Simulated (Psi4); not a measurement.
# BH3 (borane): CCSD(T)/aug-cc-pVDZ (sweep point 4)

What is the vertical ionisation energy of BH3 (borane) at CCSD(T)/aug-cc-pVDZ (sweep point 4)? 

The calculation is run with Psi4 1.11.

1 further run of the same task is left out (set aside as unsound or not needed).

## Step 1: The system as given

BH3: 4 atoms, total charge 0, spin state singlet. SMILES: `B`. The shape is that of a PBE0-D4/def2-TZVP optimisation.

Bond lengths: B1–H2 1.193 Å, B1–H3 1.193 Å, B1–H4 1.193 Å. Angles: H2–B1–H3 120.0°, H2–B1–H4 120.0°, H3–B1–H4 120.0°.

## Step 2: The energy at CCSD(T)/aug-cc-pVDZ (sweep point 4)

job.in

```
memory 1600 MB

molecule {
  0 1
  B      0.02626719    -0.02853486    -0.00963760
  H      1.85608900     0.72130846     1.07487622
  H     -0.52194236    -2.21438107     0.08125822
  H     -1.25553404     1.40765699    -1.18466931
  units bohr
  symmetry c1
}

set {
  reference       rhf
  puream          true
  scf_type        pk
  num_frozen_docc 1
}

E = energy('ccsd(t)/aug-cc-pVDZ')
```

Command:

```
$ psi4 -n 1 job.in job.out
```

job.out:

```text
[...]
  Running in c1 symmetry.
[...]
  Nuclear repulsion =    7.418838237178044
[...]
  Multiplicity = 1
[...]
  Nalpha       = 4
  Nbeta        = 4
[...]
    Number of basis functions: 50
[...]
   @RHF iter   1:   -26.38317489513121   -7.40250e-01   1.67755e-03 ADIIS/DIIS
[...]
   @RHF iter   7:   -26.39130584546669   -1.53442e-11   7.74567e-09 DIIS
[...]
    Orbital Energies [Eh]
    ---------------------
    Doubly Occupied:
       1A     -7.620672     2A     -0.704281     3A     -0.496421
       4A     -0.496411
[...]
  @RHF Final Energy:   -26.39130584546669
   => Energetics <=
    Nuclear Repulsion Energy =              7.4188382371780444
    One-Electron Energy =                 -48.9847178805937986
    Two-Electron Energy =                  15.1745737979490620
    Total Energy =                        -26.3913058454666931
[...]
 Multipole Moments:
 ------------------------------------------------------------------------------------
     Multipole            Electronic (a.u.)      Nuclear  (a.u.)        Total (a.u.)
 ------------------------------------------------------------------------------------
 L = 1.  Multiply by 2.5417464519 to convert [e a0] to [Debye]
 Dipole X            :          0.0001061           -0.0000804            0.0000257
 Dipole Y            :         -0.0000941            0.0000804           -0.0000138
 Dipole Z            :         -0.0002288            0.0001608           -0.0000681
 Magnitude           :                                                    0.0000741
[...]
      * MP2 total energy                      =  -26.486640710620783
[...]
      * CCSD total energy                     =  -26.510770040372062
[...]
      * CCSD(T) total energy                  =  -26.512539995362687
[...]
```

Wall time 4.2 s (1 thread of Intel Xeon Platinum 8488C (Sapphire Rapids), shared host); peak memory 0.26 GiB.

## Step 3: The doublet cation

input.inp

```
memory 1600 MB

molecule geom {
  1 2
  B      0.02626719    -0.02853486    -0.00963760
  H      1.85608900     0.72130846     1.07487622
  H     -0.52194236    -2.21438107     0.08125822
  H     -1.25553404     1.40765699    -1.18466931
  units bohr
  symmetry c1
}

set basis aug-cc-pVDZ
set reference uhf
set puream true
set scf_type pk
set num_frozen_docc 1
set maxiter 150

E, wfn = energy("ccsd(t)", return_wfn=True)
print_variables()
```

Command:

```
$ psi4 input.inp input.out -n 1
```

input.out:

```text
[...]
  Running in c1 symmetry.
[...]
  Nuclear repulsion =    7.418838237178044
[...]
  Multiplicity = 2
[...]
  Nalpha       = 4
  Nbeta        = 3
[...]
    Number of basis functions: 50
[...]
   @UHF iter   1:   -25.89071479162672   -2.47789e-01   3.88534e-03 ADIIS/DIIS
[...]
   @UHF iter  20:   -25.93581799786968   -2.76863e-11   9.86219e-09 DIIS
[...]
   @S^2 Observed:                7.787279247E-01
[...]
    Orbital Energies [Eh]
    ---------------------
    Alpha Occupied:
       1A     -8.009588     2A     -1.110986     3A     -0.950081
       4A     -0.836150
    Alpha Virtual:
       5A     -0.233076     6A     -0.115709     7A     -0.087458
       8A     -0.083320     9A     -0.065686    10A     -0.056296
      11A     -0.050344    12A     -0.028564    13A      0.010525
      14A      0.020438    15A      0.023969    16A      0.029814
      17A      0.041611    18A      0.114345    19A      0.136424
      20A      0.166664    21A      0.207717    22A      0.221949
      23A      0.249267    24A      0.249925    25A      0.266586
[...]
  @UHF Final Energy:   -25.93581799786968
   => Energetics <=
    Nuclear Repulsion Energy =              7.4188382371780444
    One-Electron Energy =                 -46.0169789426764169
    Two-Electron Energy =                  12.6623227076286966
    Total Energy =                        -25.9358179978696768
  UHF NO Occupations:
  HONO-2 :    2  A 1.9996292
  HONO-1 :    3  A 1.9859077
[...]
 Multipole Moments:
 ------------------------------------------------------------------------------------
     Multipole            Electronic (a.u.)      Nuclear  (a.u.)        Total (a.u.)
 ------------------------------------------------------------------------------------
 L = 1.  Multiply by 2.5417464519 to convert [e a0] to [Debye]
 Dipole X            :          0.0960316           -0.0000804            0.0959512
 Dipole Y            :          0.3857405            0.0000804            0.3858209
 Dipole Z            :         -0.0167441            0.0001608           -0.0165834
 Magnitude           :                                                    0.3979189
[...]
      * MP2 total energy                      =  -26.004688495901320
[...]
      * CCSD total energy                     =  -26.027689619713005
[...]
      * CCSD(T) total energy                     =  -26.029076437995897
[...]
```

Run time: 6.6 s. Hardware: 1 thread of Intel Xeon Platinum 8488C (Sapphire Rapids), shared host; peak memory 0.26 GiB.

## Step 4: What came out

Level: CCSD(T)/aug-cc-pVDZ (sweep point 4), 1 core orbital frozen.

| quantity | value |
| --- | --- |
| singlet BH3: total energy | -26.51254 Eh |
| singlet BH3: HOMO energy (Hartree–Fock orbitals) | -13.51 eV |
| singlet BH3: LUMO energy (Hartree–Fock orbitals) | 0.88 eV |
| singlet BH3: HOMO–LUMO gap (Hartree–Fock orbitals) | 14.39 eV |
| singlet BH3: correlation energy (1 core orbital frozen) | -121.2 mEh |
| singlet BH3: (T) correction | -1.77 mEh |
| singlet BH3: T1 diagnostic | 0.005 |
| doublet cation: total energy | -26.02908 Eh |
| doublet cation: HOMO energy (Hartree–Fock orbitals) (highest over α and β) | -21.86 eV |
| doublet cation: LUMO energy (Hartree–Fock orbitals) (lowest over α and β) | -11.39 eV |
| doublet cation: correlation energy (1 core orbital frozen) | -93.3 mEh |
| doublet cation: (T) correction | -1.39 mEh |
| doublet cation: ⟨S²⟩ of the reference determinant | 0.779 |
| doublet cation: T1 diagnostic | 0.022 |
| vertical ionisation energy (to the doublet cation) | 13.156 eV |

In words: Removing an electron at fixed nuclei costs 13.16 eV (303 kcal/mol). The triples (singlet BH3) make up 1.5 % of the correlation energy. The triples (doublet cation) make up 1.5 % of the correlation energy.
